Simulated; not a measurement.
Job for the program: R-CCSD(T)/aug-cc-pVDZ on BF3 (SMILES FB(F)F).

Input:
```yaml
crystal:
  periodic: [false, false, false]
  atoms:
    - {symbol: F, position_ang: [1.05791979, -0.78438271, 0.30186759]}
    - {symbol: B, position_ang: [0.02946766, 0.02507244, 0.57220025]}
    - {symbol: F, position_ang: [0.21096397, 1.34710422, 0.36965325]}
    - {symbol: F, position_ang: [-1.21322866, -0.46047264, 0.36873772]}
basis:
  gaussian:
    orbitals: aug-cc-pVDZ
magnetization: {spin_polarized: false}
correlation: {method: ccsd_t, electrons: outside_noble_gas}
scf: {lower_state_search: off}
```

Output:

```
WARN dft: RAYON_NUM_THREADS=1 ignored (pool sized by the plan → 1); use --threads N
Functional definition: HF
these checks for a lower state are left out or cut short: stability, starts, cluster_reference, orbital_swaps, neighbouring_geometries, increment
integrals: 0.10 GiB planned
857 factors; integrals over basis functions are off by at most 2.3e-4 eV
mean field: 0.18 GiB planned
mean field evaluation 1: about -8792.3041 eV, gradient 3.8e1 eV
mean field evaluation 2: about -8792.3046 eV, gradient 3.8e1 eV
mean field evaluation 4: about -8794.7853 eV, gradient 2.0e0 eV
mean field evaluation 8: about -8794.7969 eV, gradient 8.1e-2 eV
mean field -8794.79698171 eV, -323.2028277502 hartree, gradient 1.1e-6 eV, S^2 0.000000; 0 other end points of the search recorded, 0 dependent functions left out
4 core orbitals not correlated
reference -8794.79698171 eV, -323.2028277502 hartree; 12, 12 occupied and 76, 76 virtual orbitals, 857 factors
second order -18.72719002 eV of doubles, -0.00000000 eV of singles
coupled cluster: 0.32 GiB planned
cycle   1  -18.39138647 eV  change    3.4e-1 eV  update   1.0e-1
cycle   2  -18.77655631 eV  change   -3.9e-1 eV  update   2.7e-2
cycle   3  -18.86699130 eV  change   -9.0e-2 eV  update   1.4e-2
cycle   4  -18.85750931 eV  change    9.5e-3 eV  update   2.7e-3
cycle   5  -18.85370923 eV  change    3.8e-3 eV  update   1.1e-3
cycle   6  -18.85456465 eV  change   -8.6e-4 eV  update   3.1e-4
cycle   7  -18.85455711 eV  change    7.5e-6 eV  update   8.6e-5
cycle   8  -18.85448174 eV  change    7.5e-5 eV  update   2.5e-5
cycle   9  -18.85448811 eV  change   -6.4e-6 eV  update   7.9e-6
perturbative correction -0.45210350 eV, -0.0166144972 hartree
Total energy: -8814.10357332 eV, -323.9123319055 hartree
Checks for a lower state left out: stability, starts, cluster_reference, orbital_swaps, neighbouring_geometries, increment
```

Self-consistency was reached.

Cost: around 8 core-seconds (rough).
